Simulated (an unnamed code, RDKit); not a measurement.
Molecule: CS$_{2}$, charge 0, multiplicity 1. SMILES: S=C=S

Atoms: S1, C2, S3. Bonds: S1-C2, C2-S3.

Optimised bond lengths (Å) and angles (degrees) at several levels: UFF with RDKit; HF/def2-TZVP with the unnamed code; PBE/def2-TZVP with the unnamed code; r2SCAN/def2-TZVP with the unnamed code; PBE0/def2-TZVP with the unnamed code; wB97X-V/def2-TZVP with the unnamed code; MP2/def2-TZVP with the unnamed code. The UFF run took its bond orders as [S+]#C[S-] (one triple and one single bond) instead of S=C=S, which is why its two C-S lengths differ; the real molecule has two equal bonds.

```json
[
 {"coordinate": "S1-C2", "UFF": "1.441", "HF/def2-TZVP": "1.538", "PBE/def2-TZVP": "(withheld)", "r2SCAN/def2-TZVP": "1.553", "PBE0/def2-TZVP": "1.548", "wB97X-V/def2-TZVP": "1.547", "MP2/def2-TZVP": "1.558"},
 {"coordinate": "C2-S3", "UFF": "1.776", "HF/def2-TZVP": "1.538", "PBE/def2-TZVP": "(withheld)", "r2SCAN/def2-TZVP": "1.553", "PBE0/def2-TZVP": "1.548", "wB97X-V/def2-TZVP": "1.547", "MP2/def2-TZVP": "1.558"},
 {"coordinate": "S1-C2-S3", "UFF": "180.0", "HF/def2-TZVP": "180.0", "PBE/def2-TZVP": "180.0", "r2SCAN/def2-TZVP": "180.0", "PBE0/def2-TZVP": "180.0", "wB97X-V/def2-TZVP": "180.0", "MP2/def2-TZVP": "180.0"}
]
```

### Question
Complete the blanks.

### Answer

- S1-C2, PBE/def2-TZVP: 1.562
- C2-S3, PBE/def2-TZVP: 1.562
